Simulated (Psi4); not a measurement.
# U-wB97M-V/aug-cc-pVDZ run of C2H3O2 (SMILES CC([O])=O)

Aim: the energy change on altering one bond length of C2H3O2 at U-wB97M-V/aug-cc-pVDZ, from 2 runs. 

The results are computed with Psi4 1.11.

3 further runs of the same task are left out: 2 that didn't finish, 1 set aside as unsound or not needed.

**1. Starting point**

The species is C2H3O2 (7 atoms), meant as a doublet with charge 0. As SMILES, `CC([O])=O`. The coordinates come from a PBE0-D4/def2-TZVP relaxation.

Bond lengths: C1–C2 1.483 Å, C2–O3 1.251 Å, C2–O4 1.249 Å, C1–H5 1.090 Å, C1–H6 1.092 Å, C1–H7 1.092 Å. Angles: C1–C2–O3 124.3°, C1–C2–O4 124.7°, O3–C2–O4 111.0°, C2–C1–H5 110.3°, C2–C1–H6 109.3°, C2–C1–H7 109.2°, H5–C1–H6 110.1°, H5–C1–H7 109.9°, H6–C1–H7 108.0°.

**2. A single-point energy at U-wB97M-V/aug-cc-pVDZ**

job.inp reads:

```
memory 1.6 GB

molecule {
  0 2
  C     -0.205800     0.612400    -0.181600
  C      0.251400    -0.748200     0.190400
  O      1.053300    -0.992800     1.119400
  O     -0.108400    -1.799900    -0.380000
  H     -0.923800     0.559300    -0.999400
  H     -0.661900     1.090200     0.687400
  H      0.656400     1.210900    -0.481900
  symmetry c1
  no_reorient
  no_com
}

set globals {
  reference            uks
  puream               true
  e_convergence        1e-09
  d_convergence        1e-08
  scf_type             pk
  dft_radial_points    99
  dft_spherical_points 590
  maxiter              100
}

energy('wb97m-v/aug-cc-pVDZ')
print_variables()
```

Run with:

```
$ psi4 -i job.inp -o job.out -n 1
```

job.out:

```text
[...]
  Running in c1 symmetry.
[...]
  Nuclear repulsion =  113.751886211324248
[...]
  Multiplicity = 2
[...]
  Nalpha       = 16
  Nbeta        = 15
[...]
    Number of basis functions: 119
[...]
   @UKS iter   1:  -228.21120038476570   -6.14210e-01   4.76525e-03 DIIS/ADIIS
[...]
   @UKS iter  17:  -228.36196890280451   -5.91172e-12   8.93177e-09 DIIS
[...]
   @S^2 Observed:                7.574055443E-01
[...]
    Orbital Energies [Eh]
    ---------------------
    Alpha Occupied:
       1A    -19.421394     2A    -19.421045     3A    -10.519772
       4A    -10.394814     5A     -1.284658     6A     -1.162190
       7A     -0.906239     8A     -0.691902     9A     -0.637078
      10A     -0.618165    11A     -0.616058    12A     -0.539096
      13A     -0.525007    14A     -0.467623    15A     -0.447508
      16A     -0.447179
    Alpha Virtual:
      17A      0.009948    18A      0.033803    19A      0.038004
      20A      0.054564    21A      0.072863    22A      0.090254
      23A      0.091783    24A      0.095927    25A      0.115325
[...]
  @UKS Final Energy:  -228.36196890280451
   => Energetics <=
    Nuclear Repulsion Energy =            113.7518862113242477
    One-Electron Energy =                -535.7655924864399140
    Two-Electron Energy =                 214.2995404893081286
    DFT Exchange-Correlation Energy =     -20.7728725069093905
    Empirical Dispersion Energy =           0.0000000000000000
    VV10 Nonlocal Energy =                  0.1250693899124252
    Total Energy =                       -228.3619689028045059
[...]
 Multipole Moments:
 ------------------------------------------------------------------------------------
     Multipole            Electronic (a.u.)      Nuclear  (a.u.)        Total (a.u.)
 ------------------------------------------------------------------------------------
 L = 1.  Multiply by 2.5417464519 to convert [e a0] to [Debye]
 Dipole X            :        -13.4503761           13.0457243           -0.4046518
 Dipole Y            :         39.5796745          -38.3538814            1.2257931
 Dipole Z            :        -10.1043069            9.7776319           -0.3266749
 Magnitude           :                                                    1.3315511
[...]
```

It took 6.2 min on 1 thread of Intel Xeon Platinum 8259CL at 2.50GHz (Skylake/Cascade Lake), shared host; peak memory 0.94 GiB.

**3. The distorted shape, same level**

input.inp reads:

```
memory 1600 mb

molecule system {
  0 2
  C     -0.847348     0.808088    -0.924832
  C     -0.390148    -0.552512    -0.552832
  O      1.053300    -0.992800     1.119400
  O     -0.749948    -1.604212    -1.123232
  H     -1.565348     0.754988    -1.742632
  H     -1.303448     1.285888    -0.055832
  H      0.014852     1.406588    -1.225132
  symmetry c1
}

set basis aug-cc-pVDZ
set reference uks
set puream true
set e_convergence 1e-09
set d_convergence 1e-08
set scf_type pk
set dft_radial_points 99
set dft_spherical_points 590
set maxiter 100

e, wfn = energy('wb97m-v', return_wfn=True)
```

Run with:

```
$ psi4 -i input.inp -o input.out -n 1
```

input.out:

```text
[...]
  Running in c1 symmetry.
[...]
  Nuclear repulsion =   96.002649405032358
[...]
  Multiplicity = 2
[...]
  Nalpha       = 16
  Nbeta        = 15
[...]
    Number of basis functions: 119
[...]
   @UKS iter   1:  -228.01698950826471   -1.21572e+00   5.45808e-03 ADIIS/DIIS
[...]
   @UKS iter  22:  -228.22668767058664   -5.71276e-12   6.09389e-09 DIIS
[...]
   @S^2 Observed:                1.125759291E+00
[...]
    Orbital Energies [Eh]
    ---------------------
    Alpha Occupied:
       1A    -19.434158     2A    -19.420019     3A    -10.538108
       4A    -10.423408     5A     -1.217232     6A     -1.060373
       7A     -0.924098     8A     -0.690429     9A     -0.598429
      10A     -0.595072    11A     -0.587810    12A     -0.509885
      13A     -0.508818    14A     -0.484305    15A     -0.436547
      16A     -0.426385
    Alpha Virtual:
      17A     -0.028031    18A      0.013650    19A      0.018800
      20A      0.034716    21A      0.035229    22A      0.052748
      23A      0.090562    24A      0.096527    25A      0.104735
[...]
  @UKS Final Energy:  -228.22668767058664
   => Energetics <=
    Nuclear Repulsion Energy =             96.0026494050323578
    One-Electron Energy =                -500.5797830639984340
    Two-Electron Energy =                 196.8029786847247067
    DFT Exchange-Correlation Energy =     -20.5793796636112027
    Empirical Dispersion Energy =           0.0000000000000000
    VV10 Nonlocal Energy =                  0.1268469672659572
    Total Energy =                       -228.2266876705866423
[...]
 Multipole Moments:
 ------------------------------------------------------------------------------------
     Multipole            Electronic (a.u.)      Nuclear  (a.u.)        Total (a.u.)
 ------------------------------------------------------------------------------------
 L = 1.  Multiply by 2.5417464519 to convert [e a0] to [Debye]
 Dipole X            :          1.2705627           -2.0583860           -0.7878233
 Dipole Y            :         -3.4896794            4.8930018            1.4033224
 Dipole Z            :          1.0735469           -1.8379531           -0.7644062
 Magnitude           :                                                    1.7816554
[...]
```

It took 7.8 min on 1 thread of Intel Xeon Platinum 8259CL at 2.50GHz (Skylake/Cascade Lake), shared host; peak memory 0.96 GiB.

**4. Outcome**

At U-wB97M-V/aug-cc-pVDZ:

| quantity | value |
| --- | --- |
| first shape: total energy | -228.36197 Eh |
| first shape: dipole moment | 3.38 D |
| first shape: HOMO energy (highest over α and β) | -10.96 eV |
| first shape: LUMO energy (lowest over α and β) | -2.78 eV |
| first shape: ⟨S²⟩ | 0.757 |
| distorted shape: total energy | -228.22669 Eh |
| distorted shape: dipole moment | 4.53 D |
| distorted shape: HOMO energy (highest over α and β) | -9.64 eV |
| distorted shape: LUMO energy (lowest over α and β) | -0.76 eV |
| distorted shape: ⟨S²⟩ | 1.126 |
| energy change with the C2–O3 bond stretched from 1.251 to 2.252 Å | 3.681 eV |

**Reading.** With the C2–O3 bond stretched from 1.251 to 2.252 Å the energy rises by 3.68 eV (85 kcal/mol). The first shape isn't relaxed at this level, so the change isn't measured from a minimum. ⟨S²⟩ (distorted shape) is 1.13 where a pure doublet has 0.75: the reference is spin-contaminated.
